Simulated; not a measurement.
Two structures of C$_{2}$H$_{4}$NS, doublet, reached by relaxing down either side of one saddle point (PBE0-D4/def2-TZVP). Energies are electronic, without zero-point energy. Program: an electronic-structure code. Basis: def2-TZVPP and def2-QZVPP. Cores are frozen in the correlated methods; orbitals are unrestricted. Extrapolation: Hartree–Fock as exp(−7.88 √X), correlation as X^−2.97. First:

H1  (0.266, -1.452, 1.087)
S2  (-0.660, -1.085, 0.188)
C3  (0.406, -0.144, -0.911)
C4  (-1.012, 0.710, 1.564)
N5  (-0.771, 1.844, 1.480)
H6  (-0.235, 0.224, -1.711)
H7  (1.174, -0.796, -1.326)
H8  (0.832, 0.698, -0.371)
(Å)

Second:

H1  (-0.693, -0.155, 1.521)
S2  (-0.465, -1.671, -0.501)
C3  (0.408, -0.356, -1.326)
C4  (-0.611, 0.754, 2.099)
N5  (-0.514, 1.730, 2.691)
H6  (0.198, -0.357, -2.396)
H7  (1.477, -0.567, -1.200)
H8  (0.201, 0.622, -0.889)
(Å)

Q: Which bonds change from the first to the second?

A: CH₄S ([CH3][SH]) + CN → CH₃S ([CH3][S]) + HCN ([CH][N]); bonds formed: H1–C4; bonds broken: H1–S2.

Q: Give the saddle point's structure and its height above each. (To be estimated.)

A: Computed: 0.510 eV above the first and 1.679 eV above the second (CCSD(T) at an estimated basis limit (MP2 extrapolated from triple and quadruple zeta, plus CCSD(T) − MP2 in triple zeta)).
```json
{"atom": "H1", "x (Å)": "-0.1629", "y (Å)": "-0.8601", "z (Å)": "1.1832"}
{"atom": "S2", "x (Å)": "-0.6887", "y (Å)": "-1.2227", "z (Å)": "-0.0605"}
{"atom": "C3", "x (Å)": "0.4088", "y (Å)": "-0.2275", "z (Å)": "-1.0760"}
{"atom": "C4", "x (Å)": "-0.7031", "y (Å)": "0.6313", "z (Å)": "1.7638"}
{"atom": "N5", "x (Å)": "-0.6910", "y (Å)": "1.7577", "z (Å)": "2.0384"}
{"atom": "H6", "x (Å)": "-0.0372", "y (Å)": "-0.1615", "z (Å)": "-2.0669"}
{"atom": "H7", "x (Å)": "1.3936", "y (Å)": "-0.6890", "z (Å)": "-1.1349"}
{"atom": "H8", "x (Å)": "0.4805", "y (Å)": "0.7718", "z (Å)": "-0.6472"}
```

No T1 diagnostic of these runs exceeds 0.046. ⟨S²⟩ of the unrestricted Hartree–Fock references: 0.76 to 1.04 (a pure state has 0.75). The T1 diagnostic is large here, which may signal multireference character or strong orbital relaxation, so CCSD(T) is less sure. The unrestricted reference is spin-contaminated, which hurts MP2 most.

Labels in which every atom is bracketed show which atoms are joined, not bond orders.

For scale, one of the runs: CCSD(T)/def2-TZVPP, 191 basis functions (an equivalent command: `dft run in.yaml --threads 4`). The run took 2.1 min on 4 CPU threads (shared host), with 5.4 GiB of host memory at its peak.
